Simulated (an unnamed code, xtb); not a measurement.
Pulling on the C1–F2 bond in CH3F (SMILES CF) (multiplicity 1 held, fragments rigid). Energies count from the point at 1.389 Å.
Geometry at that point (charge 0, multiplicity 1):
```xyz
5

C     -0.626     0.091     0.061
F      0.742    -0.108    -0.072
H     -0.906    -0.067     1.103
H     -0.865     1.112    -0.241
H     -1.149    -0.621    -0.580
```

Restricted levels (R-, RO-) in cc, def2 and unpolarised 6-31G sets keep to the state of the molecule at rest. Active spaces are followed from a long bond inwards. Levels need not reach the same state.

Frozen-core correlation.

Codes used: the unnamed code with Gaussian orbitals; xtb for the GFN methods.  The GFN methods have no spin term and hold the electronic entropy of 300 K.

```csv
level,energy at R = 4.446 Å (eV)
GFN2-xTB,5.073
R-SCS-MP2/cc-pVDZ,5.889
R-CCSD(T)/cc-pVDZ,-4.182
R-CCSDT/cc-pVDZ,4.723
"CASSCF(6,4)/cc-pVDZ",3.983
"SC-NEVPT2 on CASSCF(6,4)/cc-pVDZ",…
"FIC-NEVPT4(SD) on CASSCF(6,4)/cc-pVDZ",4.674
"FIC-MRCISD on CASSCF(6,4)/cc-pVDZ",4.594
"FIC-MRCISD+Q on CASSCF(6,4)/cc-pVDZ",4.653
```

The negative R-CCSD(T) entry is a failure of the method, not the energy of the stretched bond: on a closed-shell reference the perturbative triples break down as the bond breaks, and the curve turns over.

### Question
Some entries are withheld; supply them.

### Answer

- SC-NEVPT2 on CASSCF(6,4)/cc-pVDZ, energy at R = 4.446 Å (eV): 4.933

Doubts at one or more of the structures used: a restricted determinant that unrestricted orbitals would lower (R-SCS-MP2/cc-pVDZ, R-CCSD(T)/cc-pVDZ, R-CCSDT/cc-pVDZ); other coupled-cluster roots lie near (R-CCSD(T)/cc-pVDZ, R-CCSDT/cc-pVDZ); T1 above 0.05 (R-CCSD(T)/cc-pVDZ, R-CCSDT/cc-pVDZ); active orbitals that take no part (CASSCF(6,4)/cc-pVDZ, SC-NEVPT2 on CASSCF(6,4)/cc-pVDZ, FIC-NEVPT4(SD) on CASSCF(6,4)/cc-pVDZ, FIC-MRCISD on CASSCF(6,4)/cc-pVDZ, FIC-MRCISD+Q on CASSCF(6,4)/cc-pVDZ).
